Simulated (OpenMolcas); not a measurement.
**CF4 (tetrafluoromethane): levels of theory compared**

Aim: a comparison of 6 runs (HF/aug-cc-pVDZ, B3LYP/6-31G*, r2SCAN/aug-cc-pVDZ, revPBE/aug-cc-pVDZ, MP2/aug-cc-pVDZ) of CF4 (tetrafluoromethane). 

The results are computed with OpenMolcas 26.06.

**1. Starting point**

CF4 has 5 atoms, charge 0, and is taken as a singlet. As SMILES, `FC(F)(F)F`. The C2–F4 distance was set to 1.713 Å, away from the relaxed value.

Bond lengths: F1–C2 1.318 Å, C2–F3 1.318 Å, C2–F5 1.318 Å. Angles: F1–C2–F3 109.5°, F1–C2–F5 109.5°, F3–C2–F5 109.5°. A long bond or contact: C2–F4 1.713 Å.

**2. A single-point energy at HF/aug-cc-pVDZ (run 1)**

File test.input:

```
* CF4 Hartree-Fock

&GATEWAY
  BasLib=$CurrDir
  Coord
  5
  bohr
  F     -1.33774657     0.48505868     2.41291570
  C      0.28760687     0.40946964     0.52734697
  F      2.45606760    -0.51007110     1.33690564
  F     -0.87683292    -1.48532473    -1.82585338
  F      0.64022976     2.71058914    -0.35780074
  Basis=aug-cc-pVDZ
  Group=NoSym

&SEWARD

&SCF
  Thresholds=1e-10 1e-07 1e-07 1e-05
  PrOrbitals=1 1
```

The basis set aug-cc-pVDZ is read from a file made from the Basis Set Exchange's data (not shown).

Launch:

```sh
$ export MOLCAS_MEM=1860
$ pymolcas test.input > test.log
```

The program printed:

```text
--- Start Module: gateway ---
[...]
--- Stop Module: gateway /rc=_RC_ALL_IS_WELL_ ---
--- Start Module: seward ---
[...]
      Basis functions          115
--- Stop Module: seward /rc=_RC_ALL_IS_WELL_ ---
[...]
--- Start Module: scf ---
[...]
       Convergence after  14 Iterations
[...]
::    Total SCF energy                               -435.6155278739
[...]
      Total spin, S                                     0.0000000000
[...]
      Total electronic charge=   42.000000
      Total            charge=   -0.000000
[...]
      Dipole Moment (debye):
      Origin of the operator (angstrom)=    0.1215    0.1667    0.2170
                   X=  6.4051E-01               Y=  1.0427E+00               Z=  1.2947E+00           Total=  1.7815E+00
      Quadrupole Moment (debye*angstrom):
[...]
--- Stop Module: scf /rc=_RC_ALL_IS_WELL_ ---
[...]
```

It took 15 s on 1 thread of Arm Neoverse V1, shared host; peak memory 0.7 GiB.

**3. The energy at B3LYP/6-31G(d) (spherical functions) (run 2)**

File geom.xyz:

```xyz
5

F     -0.707905     0.256682     1.276860
C      0.152195     0.216682     0.279060
F      1.299695    -0.269918     0.707460
F     -0.464000    -0.786000    -0.966200
F      0.338795     1.434382    -0.189340
```

File run.inp:

```
&GATEWAY
BasLib = $CurrDir
Coord = geom.xyz
Basis = 6-31Gs
Group = NoSym
&SEWARD
GridInput
Grid=UltraFine
End of Grid
&SCF
KSDFT = B3LYP
Thresholds = 1e-10 1e-07 1e-07 1e-05
PrOrbitals = 1
```

The basis set 6-31G* is read from a file made from the Basis Set Exchange's data (not shown).

Launch:

```sh
$ export MOLCAS_MEM=1860
$ pymolcas run.inp > run.log
```

The program printed:

```text
--- Start Module: gateway ---
[...]
--- Stop Module: gateway /rc=_RC_ALL_IS_WELL_ ---
--- Start Module: seward ---
[...]
      Basis functions           70
--- Stop Module: seward /rc=_RC_ALL_IS_WELL_ ---
[...]
--- Start Module: scf ---
[...]
       Convergence after  14 Iterations
[...]
::    Total KS-DFT energy                            -437.4159926572
[...]
      Total spin, S                                     0.0000000000
[...]
      Total electronic charge=   42.000000
      Total            charge=   -0.000000
[...]
      Dipole Moment (debye):
      Origin of the operator (angstrom)=    0.1215    0.1667    0.2170
                   X=  5.6104E-01               Y=  9.1333E-01               Z=  1.1341E+00           Total=  1.5605E+00
      Quadrupole Moment (debye*angstrom):
[...]
--- Stop Module: scf /rc=_RC_ALL_IS_WELL_ ---
[...]
```

Wall time 14 s (1 thread of Arm Neoverse V1, shared host); peak memory 0.41 GiB.

Run 3 isn't shown in full; the table further down has it.

**4. A single-point energy at r2SCAN/aug-cc-pVDZ (run 4)**

File coord.xyz:

```xyz
5

F     -0.707905     0.256682     1.276860
C      0.152195     0.216682     0.279060
F      1.299695    -0.269918     0.707460
F     -0.464000    -0.786000    -0.966200
F      0.338795     1.434382    -0.189340
```

File test.input:

```
* CF4 Kohn-Sham DFT

&GATEWAY
  BasLib=$CurrDir
  Coord=coord.xyz
  Basis=aug-cc-pVDZ
  Group=NoSym

&SEWARD
  GridInput
  Grid=UltraFine
  End of Grid

&SCF
  KSDFT=2
  1.0 MGGA_X_R2SCAN
  1.0 MGGA_C_R2SCAN
  Thresholds=1e-10 1e-07 1e-07 1e-05
  PrOrbitals=1 1
```

The basis set aug-cc-pVDZ is read from a file made from the Basis Set Exchange's data (not shown).

Launch:

```sh
$ export MOLCAS_MEM=1860
$ pymolcas test.input > test.log
```

The program printed:

```text
--- Start Module: gateway ---
[...]
--- Stop Module: gateway /rc=_RC_ALL_IS_WELL_ ---
--- Start Module: seward ---
[...]
      Basis functions          115
--- Stop Module: seward /rc=_RC_ALL_IS_WELL_ ---
[...]
--- Start Module: scf ---
[...]
       Convergence after  16 Iterations
[...]
::    Total KS-DFT energy                            -437.3185591956
[...]
      Total spin, S                                     0.0000000000
[...]
      Total electronic charge=   42.000000
      Total            charge=   -0.000000
[...]
      Dipole Moment (debye):
      Origin of the operator (angstrom)=    0.1215    0.1667    0.2170
                   X=  6.2727E-01               Y=  1.0211E+00               Z=  1.2679E+00           Total=  1.7446E+00
      Quadrupole Moment (debye*angstrom):
[...]
--- Stop Module: scf /rc=_RC_ALL_IS_WELL_ ---
[...]
```

It took 59 s on 1 thread of Arm Neoverse V1, shared host; peak memory 0.7 GiB.

Run 5 isn't shown in full; the table further down has it.

**5. A single-point energy at MP2/aug-cc-pVDZ (run 6)**

coord.xyz is that of step 4.

File test.inp:

```
&GATEWAY
  BasLib=$CurrDir
  Coord=coord.xyz
  Basis=aug-cc-pVDZ
  Group=NoSym

&SEWARD

&SCF
  Thresholds=1e-10 1e-07 1e-07 1e-05
  PrOrbitals=0

&MBPT2
  Frozen=5
```

The basis set aug-cc-pVDZ is read from a file made from the Basis Set Exchange's data (not shown).

Launch:

```sh
$ export MOLCAS_MEM=1860
$ pymolcas test.inp > test.log
```

The program printed:

```text
--- Start Module: gateway ---
[...]
--- Stop Module: gateway /rc=_RC_ALL_IS_WELL_ ---
[...]
      Basis functions          115
[...]
--- Start Module: scf ---
[...]
       Convergence after  14 Iterations
[...]
::    Total SCF energy                               -435.6155278730
[...]
      Total spin, S                                     0.0000000000
[...]
      Total electronic charge=   42.000000
      Total            charge=   -0.000000
[...]
      Dipole Moment (debye):
      Origin of the operator (angstrom)=    0.1215    0.1667    0.2170
                   X=  6.4051E-01               Y=  1.0427E+00               Z=  1.2947E+00           Total=  1.7815E+00
      Quadrupole Moment (debye*angstrom):
[...]
--- Stop Module: scf /rc=_RC_ALL_IS_WELL_ ---
[...]
--- Start Module: mbpt2 ---
[...]
WARNING!
Default frozen orbitals as non valence orbitals is overwritten by user input.
Default values:   5
[...]
       Reference weight ( Cref**2 )         =        0.81583
::    Total MBPT2 energy                             -436.5811953520
[...]
      Total MBPT2 calculations                           0.76      0.86
--- Stop Module: mbpt2 /rc=_RC_ALL_IS_WELL_ ---
[...]
```

It took 16 s on 1 thread of Arm Neoverse V1, shared host; peak memory 0.7 GiB.

**6. All runs side by side**

```tsv
run	level	integration grid	Cartesian functions	energy (Eh)	dipole moment (D) of the reference	HOMO energy (eV)	LUMO energy (eV)	wall time
1	HF/aug-cc-pVDZ	–	no	-435.615528	1.78	-17.09	1.83	15 s
2	B3LYP/6-31G* (spherical functions)	UltraFine	no	-437.415993	1.56	-10.35	-1.37	14 s
3	B3LYP/6-31G* (Cartesian functions)	UltraFine	yes	-437.420128	1.56	-10.36	-1.38	17 s
4	r2SCAN/aug-cc-pVDZ	UltraFine	no	-437.318559	1.74	-9.82	-2.90	59 s
5	revPBE/aug-cc-pVDZ	UltraFine	no	-437.365651	1.75	-9.19	-3.05	40 s
6	MP2/aug-cc-pVDZ	–	no	-436.581195	1.78	-17.09	1.83	16 s
```

**7. Results**

| quantity | value |
| --- | --- |
| run 6: total energy | -436.58120 Eh |
| run 6: dipole moment (mean-field density) | 1.78 D |
| run 6: HOMO energy (Hartree–Fock orbitals) | -17.09 eV |
| run 6: LUMO energy (Hartree–Fock orbitals) | 1.83 eV |
| run 6: HOMO–LUMO gap (Hartree–Fock orbitals) | 18.92 eV |
| run 6: correlation energy (5 core orbitals frozen) | -965.7 mEh |

Over runs 1, 2, 3, 4, 5 the dipole moment (its size) runs from 1.56 D (B3LYP/6-31G*) to 1.78 D (HF/aug-cc-pVDZ). The two ends differ in method and basis. Over runs 1, 2, 3, 4, 5 the HOMO–LUMO gap runs from 6.14 eV (revPBE/aug-cc-pVDZ) to 18.92 eV (HF/aug-cc-pVDZ). Exact exchange widens orbital gaps. Totals of different functionals can't be ranked against each other. All runs together took 2.7 min, the longest 59 s.
